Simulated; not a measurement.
## Width of the whole s-p valence band of wurtzite BeO at several levels of theory

No measured width is used here.

Put these levels in order of the width of the whole s-p valence band that they give for wurtzite BeO, smallest first: Hartree–Fock, PBE, PBE0.

PBE (18.70 eV), PBE0 (20.36 eV), Hartree–Fock (25.03 eV)

Widths are read from band energies on the run's k points.  Values are at the measured cell. Cutoffs and k meshes differ between the levels. The program's density-functional and Hartree–Fock values are scalar-relativistic unless marked +SOC, with PAW data made under PBE.
